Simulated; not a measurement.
in.yaml

```yaml
crystal:
  periodic: [false, false, false]
  atoms:
    - {symbol: Ru, position_ang: [0.000000, 0.000000, 0.000000]}
    - {symbol: Ge, position_ang: [0.000000, 0.000000, 2.274400]}
basis:
  gaussian: {orbitals: def2-SVP}
magnetization: {spin_polarized: true, initial_magnetization: 2}
hamiltonian: {xc: {name: r2SCAN}}
```

```sh
$ dft run in.yaml --threads 1 --pin off --events-out ev --progress --plain --max-ram 2393MiB
```

The program prints:

```
650 factors; their error is unknown
mean field evaluation 1: about -59074.0329 eV, gradient 5.4e1 eV
mean field evaluation 2: about -58792.2455 eV, gradient 1.5e2 eV
mean field evaluation 4: about -59070.4968 eV, gradient 6.1e1 eV
mean field evaluation 8: about -59091.8154 eV, gradient 7.2e0 eV
mean field evaluation 16: about -59092.0750 eV, gradient 1.3e-3 eV
mean field evaluation 32: about -59092.0750 eV, gradient 9.3e-6 eV
mean field evaluation 64: about -59092.0750 eV, gradient 2.3e-4 eV
mean field evaluation 96: about -59091.3214 eV, gradient 3.4e0 eV
mean field -59092.07496420 eV, -2171.5937008872 hartree, gradient 9.1e-6 eV, S^2 2.410091; 12 other end points of the search recorded, 0 dependent functions left out
reference -59092.07498189 eV, -2171.5937015376 hartree; 25, 23 occupied and 38, 40 virtual orbitals, 650 factors
Total energy: -59092.07498189 eV, -2171.5937015376 hartree
```

Ran on 1 thread of Arm Neoverse V2, shared host: 31 s wall, 0.18 GiB peak host memory.
